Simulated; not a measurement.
Input for the program: R-wB97M-V/def2-TZVPPD on CH2O (SMILES C=O) with ghost functions. Files ending in .json are basis or fitting sets from the Basis Set Exchange.

Input:
```yaml
crystal:
  periodic: [false, false, false]
  atoms:
    - {symbol: C, position_ang: [-0.34637842, -0.33623431, 3.58626811]}
    - {symbol: O, position_ang: [-1.22531364, -0.76033188, 2.88087348]}
    - {symbol: H, position_ang: [0.57381896, 0.10124780, 3.16369545]}
    - {symbol: H, position_ang: [-0.42888866, -0.36939542, 4.68735173]}
basis:
  gaussian:
    orbitals: def2-TZVPPD.json
    ghost_atoms:
      - {symbol: O, position_ang: [0.27470414, -0.11455422, 0.53960396]}
      - {symbol: H, position_ang: [-0.46269598, -0.44100008, 1.07826482]}
      - {symbol: H, position_ang: [-0.04261553, -0.11150345, -0.36776118]}
hamiltonian:
  xc: {name: wB97M-V}
scf: {lower_state_search: off}
```

The head of its log:

```
WARN dft: RAYON_NUM_THREADS=2 ignored (pool sized by the plan → 2); use --threads N
Functional definition: wB97M-V
these checks for a lower state are left out or cut short: stability, starts, cluster_reference, orbital_swaps, neighbouring_geometries, increment
integrals: 0.08 GiB planned
762 factors; their error is unknown
integrals: 0.12 GiB planned
254 factors; integrals over basis functions are off by at most 3.7e-5 eV
mean field: 0.84 GiB planned
mean field evaluation 1: about -3113.3255 eV, gradient 3.9e1 eV
mean field evaluation 2: about -3111.3615 eV, gradient 5.4e1 eV
```

### Question
Give the final energy of this run.

### Answer
-114.5096 hartree.
